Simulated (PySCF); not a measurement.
## Structure from 2D NMR

Compound of formula C3H6N2. Correlations simulated from computed shifts and the bond graph:

HSQC (one-bond C–H):
```
  δH    δC
2.66  42.9
```

HMBC (two and three bonds, from the bond graph):
```
  δH           δC
2.66  123.1, 42.9
```

Carbons without hydrogens: δ 123.1.

Computational details: structure optimised with PBE0-D3(BJ)/def2-TZVP, B97-2/pcSseg-2 with gauge-including orbitals, in PySCF 2.14 (in vacuum, no relativistic terms, equivalent nuclei averaged, single conformer).

Shifts are taken against calculated references (same method and geometry level): TMS for ¹H and ¹³C.

Exchangeable hydrogens are left out of these lists.

Task: Work out the connectivity.

Result: SMILES N#CN(C)C.

Mapped SMILES: `[CH3:1][N:2]([CH3:3])[C:4]#[N:5]`; H(Xn) means a hydrogen on atom n.

1. δC 123.1 is C4, a nitrile carbon.
2. δC 42.9 is C1/C3, a methyl carbon bonded to N (δH 2.66).
3. HMBC from δH 2.66 reaches the proton-free carbon C4.

Shifts are as computed. Against solution values, carbons near 30 ppm lie about +3 ppm off and those near 130 ppm about +7 ppm. Of 1211 compounds with measured shifts, 218 miss one by over three times the rms of a fit or turn the order of signals round; such compounds aren't used in these exercises.

The B97-2/pcSseg-2 NMR shielding run behind this (11 atoms in its input) took 15 s on one thread of AMD EPYC 9R45, with a peak memory of 0.95 GiB. The host was shared, so the time is rough.
